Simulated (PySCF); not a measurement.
# quartet BCl2: levels of theory compared

Wanted: a comparison of 3 runs (U-r2SCAN/STO-6G, UPBE0/STO-6G, NEVPT2(5,5)/STO-6G) of quartet BCl2. Input form: a Python script.

The calculation is run with PySCF 2.14.0.

14 further runs of the same task are left out: 2 that didn't finish, 12 set aside as unsound or not needed.

### 1 The system as given

The species is BCl2 (3 atoms), meant as a quartet with charge 0. As SMILES of the parent species, `Cl[B]Cl`. The shape is that of a PBE0-D4/def2-TZVP optimisation. That shape belongs to the parent species and isn't relaxed for this state.

Bond lengths: Cl1–B2 1.720 Å, B2–Cl3 1.720 Å. Angles: Cl1–B2–Cl3 125.4°.

### 2 A single-point energy at U-r2SCAN/STO-6G (run 1)

File geometry.xyz:

```xyz
3
BCl2
Cl     0.371500    -1.525600     0.030000
B     -0.463900    -0.050300    -0.256900
Cl     0.081500     1.511100     0.213700
```

File run.py:

```python
from pyscf import gto, dft

molecule = gto.M(
    atom='geometry.xyz',
    verbose=4,
    spin=3,
    basis='sto-6g',
    max_memory=1860,
)

mf = dft.UKS(molecule)
mf.xc = 'r2scan'
mf.grids.level = 5
mf.conv_tol = 1e-10
mf.kernel()
if not mf.converged:
    mf = mf.newton().run(mf.mo_coeff, mf.mo_occ)

e_tot = mf.e_tot
print('E = %.10f Eh' % e_tot)
```

On the command line:

```console
OMP_NUM_THREADS=1 python run.py
```

The log of the run:

```text
PySCF version 2.14.0

[... 61 lines left out ...]
[... the frontier-level lines of each cycle are left out ...]
[... 11 lines left out ...]
[... 11 lines left out ...]
[... 11 lines left out ...]
[... 1 line left out ...]
cycle= 8 E= -941.754013655433  delta_E= -4.92e-10  |g|= 2e-06  |ddm|= 5.98e-05


cycle= 9 E= -941.75401365544  delta_E= -6.82e-12  |g|= 7.81e-08  |ddm|= 1.03e-05


Extra cycle  E= -941.75401365544  delta_E=    0  |g|= 2.01e-07  |ddm|= 1.21e-06
converged SCF energy = -941.75401365544  <S^2> = 3.7517534  2S+1 = 4.0008766
E = -941.7540136554 Eh
```

Run time: 6.9 s. Hardware: 1 thread of AMD EPYC 7R43 (Zen 3), shared host; peak memory 0.22 GiB.

### 3 A single-point energy at UPBE0/STO-6G (run 2)

File mol.xyz:

```xyz
3

Cl     0.371500    -1.525600     0.030000
B     -0.463900    -0.050300    -0.256900
Cl     0.081500     1.511100     0.213700
```

File run.py:

```python
from pyscf import gto, dft

mol = gto.Mole()
mol.atom = 'mol.xyz'
mol.charge = 0
mol.max_memory = 1860
mol.spin = 3
mol.verbose = 4
mol.basis = 'sto-6g'
mol.build()

mf = dft.UKS(mol)
mf.xc = 'pbe0'
mf.grids.level = 5
mf.conv_tol = 1e-10
mf.kernel()
if not mf.converged:
    mf = mf.newton().run(mf.mo_coeff, mf.mo_occ)

energy = mf.e_tot
print('Final energy', energy)
```

On the command line:

```console
OMP_NUM_THREADS=1 python run.py
```

The log of the run:

```text
PySCF version 2.14.0

[... 51 lines left out ...]
[... the frontier-level lines of each cycle are left out ...]
[... 11 lines left out ...]
[... 11 lines left out ...]
[... 11 lines left out ...]
[... 11 lines left out ...]
[... 1 line left out ...]
cycle= 9 E= -941.453688116269  delta_E= -8.32e-10  |g|= 1e-06  |ddm|= 0.000135


cycle= 10 E= -941.45368811628  delta_E= -1.16e-11  |g|= 3.05e-08  |ddm|= 1.63e-05


Extra cycle  E= -941.45368811628  delta_E= 6.82e-13  |g|= 1.03e-08  |ddm|= 2.16e-07
converged SCF energy = -941.45368811628  <S^2> = 3.751718  2S+1 = 4.0008589
Final energy -941.4536881162797
```

Run time: 5.4 s. Hardware: 1 thread of AMD EPYC 7R43 (Zen 3), shared host; peak memory 0.22 GiB.

### 4 A single-point energy at NEVPT2(5,5)/STO-6G (run 3)

File calc.py:

```python
import numpy
from pyscf import gto, scf, mp, mcscf, mrpt

mol = gto.Mole()
mol.atom = '''
Cl     0.702033    -2.882966     0.056692
B     -0.876644    -0.095053    -0.485471
Cl     0.154013     2.855565     0.403834
'''
mol.max_memory = 1860
mol.basis = 'sto-6g'
mol.unit = 'bohr'
mol.spin = 3
mol.verbose = 4
mol.build()

myscf = scf.ROHF(mol)
myscf.conv_tol = 1e-10
myscf.kernel()
if not myscf.converged:
    myscf = myscf.newton().run(myscf.mo_coeff, myscf.mo_occ)

pt = mp.MP2(scf.addons.convert_to_uhf(myscf)).run()
noons, natorbs = mcscf.addons.make_natural_orbitals(pt)
print('natural occupations', numpy.round(noons[:40], 4))
cas = mcscf.CASSCF(myscf, 5, 5)
cas.fix_spin_(ss=3.75)
cas.natorb = True
cas.kernel(natorbs)
e_pt2 = mrpt.NEVPT(cas).kernel()
e_tot = cas.e_tot + e_pt2
print('E = %.10f Eh' % e_tot)
```

On the command line:

```console
OMP_NUM_THREADS=1 python calc.py
```

The log of the run:

```text
PySCF version 2.14.0

[... 59 lines left out ...]
converged SCF energy = -940.341075283307
[... 70 lines left out ...]
1-step CASSCF converged in  11 macro (194 JK  40 micro) steps
[... 17 lines left out ...]
CASSCF energy = -940.357227301947
[... 29 lines left out ...]
Nevpt2 Energy = -0.016339598012331
E = -940.3735669000 Eh
```

Wall time 2.3 s (1 thread of AMD EPYC 7R43 (Zen 3), shared host); peak memory 0.12 GiB.

### 5 Overview of the runs

| run | level | integration grid | active selection | energy (Eh) | dipole moment (D) of the reference | HOMO energy (eV) | ⟨S²⟩ | wall time |
| --- | --- | --- | --- | --- | --- | --- | --- | --- |
| 1 | U-r2SCAN/STO-6G | 5 | – | -941.754014 | 0.83 | -0.17 | 3.752 | 6.9 s |
| 2 | UPBE0/STO-6G | 5 | – | -941.453688 | 0.87 | -1.23 | 3.752 | 5.4 s |
| 3 | NEVPT2(5,5)/STO-6G | – | mp2 natural orbitals | -940.373567 | 0.66 | – | – | 2.3 s |

### 6 Summary of results

| quantity | value |
| --- | --- |
| run 3: total energy | -940.37357 Eh |
| run 3: dipole moment (Hartree–Fock density) | 0.66 D |

In words: Totals of different functionals can't be ranked against each other. In runs 1, 2, 3 the basis is minimal, so the values are rough. All runs together took 15 s, the longest 6.9 s.
